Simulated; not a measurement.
Input (wB97X/def2-TZVPD):

Input:
```yaml
crystal:
  periodic: [false, false, false]
  atoms:
    - {symbol: C, position_ang: [-1.13845260, 0.03739666, 0.00776867]}
    - {symbol: C, position_ang: [0.36640864, 0.29473530, 0.27211031]}
    - {symbol: N, position_ang: [1.31376936, -0.27710125, -0.21838474]}
    - {symbol: H, position_ang: [-1.30063927, -0.77953277, -0.72717943]}
    - {symbol: H, position_ang: [-1.64653840, -0.22336703, 0.94358929]}
    - {symbol: H, position_ang: [-1.61694412, 0.94981678, -0.36699056]}
basis:
  gaussian:
    orbitals: def2-TZVPD
hamiltonian:
  xc: {name: wB97X}
total_charge: -1
magnetization: {spin_polarized: true, initial_magnetization: 1}
```

Output:

```
WARN dft: RAYON_NUM_THREADS=1 ignored (pool sized by the plan → 1); use --threads N
Functional definition: wB97X
integrals: 0.05 GiB planned
680 factors; their error is unknown
integrals: 0.08 GiB planned
241 factors; integrals over basis functions are off by at most 1.1e-5 eV
mean field: 0.67 GiB planned
mean field evaluation 1: about -3609.5662 eV, gradient 1.8e1 eV
mean field evaluation 2: about -3608.8680 eV, gradient 2.5e1 eV
mean field evaluation 4: about -3611.2574 eV, gradient 1.2e0 eV
mean field evaluation 8: about -3611.2789 eV, gradient 1.0e-1 eV
mean field evaluation 16: about -3611.2705 eV, gradient 1.2e-3 eV
mean field -3611.27054734 eV, -132.7117448077 hartree, gradient 7.3e-5 eV, S^2 0.755898; 0 other end points of the search recorded, 0 dependent functions left out
reference -3611.27054043 eV, -132.7117445538 hartree; 12, 11 occupied and 126, 127 virtual orbitals, 680 factors
Total energy: -3611.27054043 eV, -132.7117445538 hartree
```
